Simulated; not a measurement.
Input file:

```yaml
crystal:
  periodic: [false, false, false]
  atoms:
    - {symbol: N, position_ang: [0.000000, 0.000000, 1.788908]}
    - {symbol: C, position_ang: [0.000000, 0.000000, -0.360092]}
    - {symbol: H, position_ang: [0.000000, 0.000000, -1.428817]}
basis:
  gaussian: {orbitals: 6-31G}
magnetization: {spin_polarized: true, initial_magnetization: 0}
hamiltonian: {xc: {name: PBE}}
correlation: {method: ccsd_t, electrons: outside_noble_gas}
scf: {lower_state_search: light}
symmetry: c1
```

```sh
$ dft run in.yaml --threads 1 --pin off --events-out ev --progress --plain --max-ram 2393MiB
```

(1) One thing in this input was set wrong on purpose, beside settings that are merely unusual. What is the gravest fault, and what does the program do?

Results:

(1) Unknown input key. How the run ends: refused.
```
Error: YAML parse error: error: line 13 column 1: unknown field `symmetry`, expected one of crystal, accuracy, basis, kpoints, hamiltonian, magnetization, projection, total_charge, correlation, batch, efield, external_charges, scf, relax, neb, saddle, md, ramp, phonons, dielectric, real_time, elastic, magnetic_configurations, gw, evaluate, workflow, output, checkpoint, execution
  --> <input>:13:1
   |
11 | correlation: {method: ccsd_t, electrons: outside_noble_gas}
12 | scf: {lower_state_search: light}
13 | symmetry: c1
   | ^ unknown field `symmetry`, expected one of crystal, accuracy, basis, kpoints, hamiltonian, magnetization, projection, total_charge, correlation, batch, efield, external_charges, scf, relax, neb, saddle, md, ramp, phonons, dielectric, real_time, elastic, magnetic_configurations, gw, evaluate, workflow, output, checkpoint, execution
```

The CCSD(T)/6-31G run behind this (3 atoms in its input) lasted 0.03 s of wall time on one thread of Arm Neoverse V1. The host was shared, so the time is rough. The program was a development build.
